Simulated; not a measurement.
## How the volume per atom of 6H-SiC (P6₃mc, No. 186) moves with the method

No measured value is used here.

```json
[
 {"level (code)": "LDA", "value (Å³/atom)": "10.14"},
 {"level (code)": "PBE", "value (Å³/atom)": "…"},
 {"level (code)": "PBEsol", "value (Å³/atom)": "10.33"},
 {"level (code)": "r²SCAN", "value (Å³/atom)": "10.33"}
]
```

Problem. Fill in the missing entries.

Solution. 
- PBE, value (Å³/atom): 10.50

Cutoffs differ between the levels. The program's density-functional and Hartree–Fock values are scalar-relativistic unless marked +SOC, with PAW data made under PBE.
